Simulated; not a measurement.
Input file:

```yaml
crystal:
  periodic: [false, false, false]
  atoms:
    - {symbol: Al, position_ang: [0.000487, -0.073807, 0.640140]}
    - {symbol: O, position_ang: [-0.000346, -0.010729, -1.068706]}
    - {symbol: H, position_ang: [0.047618, 1.350385, 1.419257]}
    - {symbol: H, position_ang: [-0.055159, 0.795652, -1.591188]}
basis:
  gaussian: {orbitals: cc-pVDZ, fitting: {mean_field: def2-universal-jkfit}}
magnetization: {spin_polarized: false, initial_magnetization: 1}
hamiltonian: {xc: r2scan}
correlation: {method: sc_nevpt2, electrons: all, active_space: {window: {electrons: 3, orbitals: 3}}}
accuracy: high
scf: {lower_state_search: off}
```

```sh
$ dft run in.yaml --threads 1 --pin off --events-out ev --progress --plain --max-ram 2393MiB
```

(1) What does the program do with this input?

Answers

(1) Refused. The input was made wrong on purpose (active space on a functional), so the run isn't a sound calculation of what was asked.
```
Error: invalid value for `correlation.active_space`: it starts from restricted Hartree–Fock orbitals; set hamiltonian.xc: hf without magnetization.spin_polarized
```

Timing: the calculation behind this (4 atoms in its input) lasted 0.03 s of wall time on one thread of AMD EPYC. The host was shared, so the time is rough. The program was a development build.
